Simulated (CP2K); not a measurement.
# Pade/SZV-MOLOPT-SR-GTH (core potential) run of Si2H6 (disilane)

Aim: the vertical singlet–triplet gap of Si2H6 (disilane) at Pade/SZV-MOLOPT-SR-GTH (core potential), from 2 runs. 

The results are computed with CP2K 2026.2.

## Step 1: The molecule

Si2H6: 8 atoms, total charge 0, spin state singlet. SMILES: `[SiH3][SiH3]`. Geometry: relaxed at PBE0-D4/def2-TZVP.

Bond lengths: Si1–Si2 2.338 Å, Si1–H3 1.488 Å, Si1–H4 1.488 Å, Si1–H5 1.488 Å, Si2–H6 1.488 Å, Si2–H7 1.488 Å, Si2–H8 1.488 Å. Some angles: Si1–Si2–H6 110.3°, Si1–Si2–H7 110.3°, Si1–Si2–H8 110.3°, Si2–Si1–H3 110.3°, Si2–Si1–H4 110.3°, Si2–Si1–H5 110.3°, H6–Si2–H7 108.7°, H6–Si2–H8 108.7°, H7–Si2–H8 108.7°, H3–Si1–H4 108.7°.

## Step 2: A single-point energy at Pade/SZV-MOLOPT-SR-GTH (core potential)

calc.inp

```
&global
 project_name calc
 run_type ENERGY
 print_level MEDIUM
&end
&force_eval
 method Quickstep
 &dft
  basis_set_file_name BASIS_MOLOPT
  potential_file_name GTH_POTENTIALS
  charge 0
  multiplicity 1
  &qs
   method GPW
   eps_default 1.0E-10
  &end
  &mgrid
   cutoff 400
   rel_cutoff 50
   ngrids 4
  &end
  &poisson
   periodic NONE
   poisson_solver MULTIPOLE
  &end
  &scf
   scf_guess ATOMIC
   eps_scf 1.0E-06
   max_scf 50
   &ot ON
    minimizer DIIS
    preconditioner FULL_ALL
   &end
   &outer_scf
    eps_scf 1.0E-06
    max_scf 10
   &end
  &end
  &xc
   &xc_functional PADE
   &end
  &end
  &print
   &moments
    periodic F
    reference COM
    max_moment 1
   &end
   &mo_cubes
    nlumo 1
    nhomo -1
    write_cube F
   &end
   &hirshfeld OFF
   &end
  &end
 &end
 &subsys
  &cell
   abc [angstrom] 9.4 10.3 10.6
   periodic NONE
  &end
  &coord
   Si     4.349450     5.648400     4.302900
   Si     5.053450     4.653800     6.298800
   H      5.523850     6.106400     3.512900
   H      3.577050     4.674300     3.485900
   H      3.481950     6.822300     4.589900
   H      5.828950     5.626800     7.114100
   H      5.918050     3.477700     6.011800
   H      3.878950     4.199000     7.090400
  &end
  &kind Si
   basis_set SZV-MOLOPT-SR-GTH-q4
   potential GTH-PADE-q4
  &end
  &kind H
   basis_set SZV-MOLOPT-SR-GTH-q1
   potential GTH-PADE-q1
  &end
 &end
&end
```

Command:

```console
$ OMP_NUM_THREADS=1 cp2k.psmp calc.inp > calc.out
```

Standard output:

```text
CP2K| version string:                                       CP2K version 2026.2
[...]
 GLOBAL| Method name                                                        CP2K
[...]
 GLOBAL| Run type                                                         ENERGY
[...]
 DFT| Spin restricted Kohn-Sham (RKS) calculation                            RKS
 DFT| Multiplicity                                                             1
[...]
 DFT| Charge                                                                   0
[...]
 FUNCTIONAL| PADE:
 QS| Method:                                                                 GPW
[...]
 QS| Density cutoff [a.u.]:                                                200.0
[...]
 QS| Relative density cutoff [a.u.]:                                        25.0
[...]
                             - Atoms:                                          8
[...]
                             - Spherical basis functions:                     14
[...]
 Number of electrons:                                                         14
[...]
     1 OT DIIS     0.15E+00    0.3     0.60905281        -9.7684617502 -9.77E+00
[...]
    50 OT DIIS     0.15E+00    0.4     0.00000080       -11.2470499876 -1.18E-11
  *** SCF run converged in    50 steps ***
[...]
  Overlap energy of the core charge distribution:               0.00000005135041
  Self energy of the core charge distribution:                -28.97882860949839
  Core Hamiltonian energy:                                      7.25182095093165
  Hartree energy:                                              14.78313262065486
  Exchange-correlation energy:                                 -4.30317500102153
  Total energy:                                               -11.24704998758301
[...]
                     Mulliken Population Analysis
 #  Atom  Element  Kind  Atomic population                           Net charge
       1     Si       1          4.259049                             -0.259049
       2     Si       1          4.259049                             -0.259049
       3     H        2          0.913737                              0.086263
       4     H        2          0.913704                              0.086296
       5     H        2          0.913507                              0.086493
       6     H        2          0.913708                              0.086292
       7     H        2          0.913500                              0.086500
       8     H        2          0.913744                              0.086256
 # Total charge                             14.000000                  0.000000
[...]
  Dipole moment [Debye]
    X=  0.1700988E-04 Y= -0.9949196E-05 Z= -0.2455617E-04  Total=      0.0000315
[...]
 HOMO - LUMO gap [eV] :    9.418996
 ENERGY| Total FORCE_EVAL ( QS ) energy [hartree]            -11.247049987583010
[...]
```

Wall time 20 s (1 thread of Arm Neoverse V1, shared host); peak memory 0.73 GiB.

## Step 3: The triplet, same level

mol.inp

```
&GLOBAL
 PROJECT_NAME mol
 RUN_TYPE ENERGY
 PRINT_LEVEL MEDIUM
&END GLOBAL

&FORCE_EVAL
 METHOD Quickstep
 &DFT
  BASIS_SET_FILE_NAME BASIS_MOLOPT
  POTENTIAL_FILE_NAME GTH_POTENTIALS
  MULTIPLICITY 3
  LSD T
  &QS
   METHOD GPW
   EPS_DEFAULT 1.0E-10
  &END QS
  &MGRID
   CUTOFF 400
   REL_CUTOFF 50
   NGRIDS 4
  &END MGRID
  &POISSON
   PERIODIC NONE
   POISSON_SOLVER MULTIPOLE
  &END POISSON
  &SCF
   SCF_GUESS ATOMIC
   EPS_SCF 1.0E-06
   MAX_SCF 50
   &OT
    MINIMIZER DIIS
    PRECONDITIONER FULL_ALL
   &END OT
   &OUTER_SCF
    EPS_SCF 1.0E-06
    MAX_SCF 5
   &END OUTER_SCF
  &END SCF
  &XC
   &XC_FUNCTIONAL PADE
   &END XC_FUNCTIONAL
  &END XC
  &PRINT
   &MOMENTS
    PERIODIC F
    REFERENCE COM
    MAX_MOMENT 1
   &END MOMENTS
   &MO_CUBES
    NLUMO 1
    NHOMO -1
    WRITE_CUBE F
   &END MO_CUBES
   &HIRSHFELD OFF
   &END HIRSHFELD
  &END PRINT
 &END DFT
 &SUBSYS
  &CELL
   ABC 9.4 10.3 10.6
   PERIODIC NONE
  &END CELL
  &COORD
   Si     4.349450     5.648400     4.302900
   Si     5.053450     4.653800     6.298800
   H      5.523850     6.106400     3.512900
   H      3.577050     4.674300     3.485900
   H      3.481950     6.822300     4.589900
   H      5.828950     5.626800     7.114100
   H      5.918050     3.477700     6.011800
   H      3.878950     4.199000     7.090400
  &END COORD
  &KIND Si
   BASIS_SET SZV-MOLOPT-SR-GTH-q4
   POTENTIAL GTH-PADE-q4
  &END KIND
  &KIND H
   BASIS_SET SZV-MOLOPT-SR-GTH-q1
   POTENTIAL GTH-PADE-q1
  &END KIND
 &END SUBSYS
&END FORCE_EVAL
```

Command:

```console
$ OMP_NUM_THREADS=1 cp2k.psmp -i mol.inp > mol.out 2>&1
```

Standard output (excerpt; [...] marks lines left out):

```text
CP2K| version string:                                       CP2K version 2026.2
[...]
 GLOBAL| Method name                                                        CP2K
[...]
 GLOBAL| Run type                                                         ENERGY
[...]
 DFT| Spin unrestricted (spin-polarized) Kohn-Sham calculation               UKS
 DFT| Multiplicity                                                             3
[...]
 DFT| Charge                                                                   0
[...]
 FUNCTIONAL| PADE:
 QS| Method:                                                                 GPW
[...]
 QS| Density cutoff [a.u.]:                                                200.0
[...]
 QS| Relative density cutoff [a.u.]:                                        25.0
[...]
                             - Atoms:                                          8
[...]
                             - Spherical basis functions:                     14
[...]
 Number of electrons:                                                          8
[...]
     1 OT DIIS     0.15E+00    0.7     0.18192390       -10.2476167655 -1.02E+01
[...]
    31 OT DIIS     0.15E+00    0.9     0.00000073       -10.9285535038 -6.62E-11
  *** SCF run converged in    31 steps ***
[...]
  Overlap energy of the core charge distribution:               0.00000005135041
  Self energy of the core charge distribution:                -28.97882860949839
  Core Hamiltonian energy:                                      7.75656644435487
  Hartree energy:                                              14.63587932355515
  Exchange-correlation energy:                                 -4.34217071359290
  Total energy:                                               -10.92855350383086
[...]
                     Mulliken Population Analysis
 #  Atom  Element  Kind  Atomic population (alpha,beta) Net charge  Spin moment
       1     Si       1         2.638981     1.634361    -0.273342     1.004620
       2     Si       1         2.638979     1.634360    -0.273339     1.004618
       3     H        2         0.453701     0.455258     0.091041    -0.001557
       4     H        2         0.453689     0.455240     0.091072    -0.001551
[...]
  Dipole moment [Debye]
    X= -0.1146653E-04 Y=  0.4104195E-04 Z= -0.1990100E-04  Total=      0.0000470
[...]
 HOMO - LUMO gap [eV] :    1.493119
 ENERGY| Total FORCE_EVAL ( QS ) energy [hartree]            -10.928553503830862
[...]
```

Run time: 29 s. Hardware: 1 thread of Arm Neoverse V1, shared host; peak memory 0.81 GiB.

## Step 4: What came out

At Pade/SZV-MOLOPT-SR-GTH (core potential):

| quantity | value |
| --- | --- |
| singlet: total energy | -11.24705 Eh |
| singlet: dipole moment | 0.00 D |
| singlet: HOMO energy | -7.07 eV |
| singlet: LUMO energy | 2.35 eV |
| singlet: HOMO–LUMO gap | 9.42 eV |
| triplet: total energy | -10.92855 Eh |
| triplet: dipole moment | 0.00 D |
| triplet: ⟨S²⟩ | 2.002 |
| vertical energy of the triplet above the singlet | 8.667 eV |

At this shape the triplet lies 8.67 eV (836 kJ/mol) above the singlet. In a minimal basis such a difference can be off by several eV, whatever the method. Mulliken charges (singlet) run from -0.26 on Si1 to +0.09 on H7; they depend strongly on the basis. Mulliken charges (triplet) run from -0.27 on Si1 to +0.09 on H7.
